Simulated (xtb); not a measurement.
xtb input (GFN1-xTB):

```bash
xtb mol.xyz --gfn 1 --sp --chrg -1 --uhf 0
```
mol.xyz:
```
9

C     -0.01425270     0.12435824     1.95470681
C     -0.00757315    -0.19118066     0.64278123
C     -0.00245344    -0.56690684    -0.56877122
C      0.01816492     0.29533709    -1.79293461
H     -0.94020781     0.24704578     2.51109267
H      0.90535390     0.22409239     2.52600983
H      0.03014765     1.38655717    -1.59635947
H      0.89256220     0.07548540    -2.42067109
H     -0.85116970     0.09717232    -2.43476519
```

End of the output:

```
         :::::::::::::::::::::::::::::::::::::::::::::::::::::
         ::                     SUMMARY                     ::
         :::::::::::::::::::::::::::::::::::::::::::::::::::::
         :: total energy             -11.241934468187 Eh    ::
         :: gradient norm              0.020280310453 Eh/a0 ::
         :: HOMO-LUMO gap              3.970071301430 eV    ::
         ::.................................................::
         :: SCC energy               -11.446279302698 Eh    ::
         :: -> electrostatic           0.122294159412 Eh    ::
         :: repulsion energy           0.206546309801 Eh    ::
         :: dispersion energy         -0.002201475291 Eh    ::
         :: halogen bond corr.         0.000000000000 Eh    ::
         :: add. restraining           0.000000000000 Eh    ::
         :: total charge              -1.000000000000 e     ::
         :::::::::::::::::::::::::::::::::::::::::::::::::::::

           -------------------------------------------------
          |                Property Printout                |
           -------------------------------------------------

    * Orbital Energies and Occupations

         #    Occupation            Energy/Eh            Energy/eV
      -------------------------------------------------------------
         1        2.0000           -0.4251775             -11.5697
         2        2.0000           -0.3796270             -10.3302
         3        2.0000           -0.3596099              -9.7855
         4        2.0000           -0.3184728              -8.6661
         5        2.0000           -0.3184433              -8.6653
         6        2.0000           -0.3069503              -8.3525
         7        2.0000           -0.2935802              -7.9887
         8        2.0000           -0.2676250              -7.2824
         9        2.0000           -0.2000792              -5.4444
        10        2.0000           -0.1671918              -4.5495
        11        2.0000           -0.1100517              -2.9947 (HOMO)
        12                          0.0358458               0.9754 (LUMO)
        13                          0.0501572               1.3648
        14                          0.0821443               2.2353
        15                          0.1127462               3.0680
        16                          0.1280751               3.4851
Note: The following floating-point exceptions are signalling: IEEE_DENORMAL
normal termination of xtb
        17                          0.1290896               3.5127
        18                          0.1599259               4.3518
        19                          0.4020132              10.9393
        20                          0.4373693              11.9014
        21                          0.4472789              12.1711
        22                          0.5263904              14.3238
       ...                                ...                  ...
        26                          1.3018518              35.4252
      -------------------------------------------------------------
                  HL-Gap            0.1458974 Eh            3.9701 eV
             Fermi-level           -0.0371030 Eh           -1.0096 eV

  Mulliken/CM5 charges         n(s)   n(p)   n(d)
     1C    -0.34340 -0.43971   0.988  3.356  0.000
     2C    -0.01772 -0.02627   1.112  2.906  0.000
     3C    -0.43409 -0.44434   1.209  3.225  0.000
     4C    -0.01203 -0.15119   0.984  3.028  0.000
     5H    -0.03534  0.01658   1.035  0.000  0.000
     6H    -0.03534  0.01658   1.035  0.000  0.000
     7H    -0.03578  0.01370   1.036  0.000  0.000
     8H    -0.04315  0.00732   1.043  0.000  0.000
     9H    -0.04315  0.00732   1.043  0.000  0.000

Wiberg/Mayer (AO) data.
largest (>0.10) Wiberg bond orders for each atom

 ---------------------------------------------------------------------------
     #   Z sym  total        # sym  WBO       # sym  WBO       # sym  WBO
 ---------------------------------------------------------------------------
     1   6 C    3.800 --     2 C    1.616     5 H    0.969     6 H    0.969
                             3 C    0.192
     2   6 C    3.976 --     3 C    2.295     1 C    1.616
     3   6 C    3.595 --     2 C    2.295     4 C    0.997     1 C    0.192
     4   6 C    3.983 --     3 C    0.997     9 H    0.981     8 H    0.981
                             7 H    0.977
     5   1 H    1.013 --     1 C    0.969
     6   1 H    1.013 --     1 C    0.969
     7   1 H    1.011 --     4 C    0.977
     8   1 H    1.038 --     4 C    0.981
     9   1 H    1.038 --     4 C    0.981
 ---------------------------------------------------------------------------

Topologies differ in total number of bonds
Writing topology from bond orders to xtbtopo.mol

 dipole moment from electron density (au)
     X       Y       Z
   0.0138   0.6998  -0.6252  total (Debye):    2.386

           -------------------------------------------------
          | TOTAL ENERGY              -11.241934468187 Eh   |
          | GRADIENT NORM               0.020280310453 Eh/α |
          | HOMO-LUMO GAP               3.970071301430 eV   |
           -------------------------------------------------

------------------------------------------------------------------------
------------------------------------------------------------------------
 total:
 SCF:
```
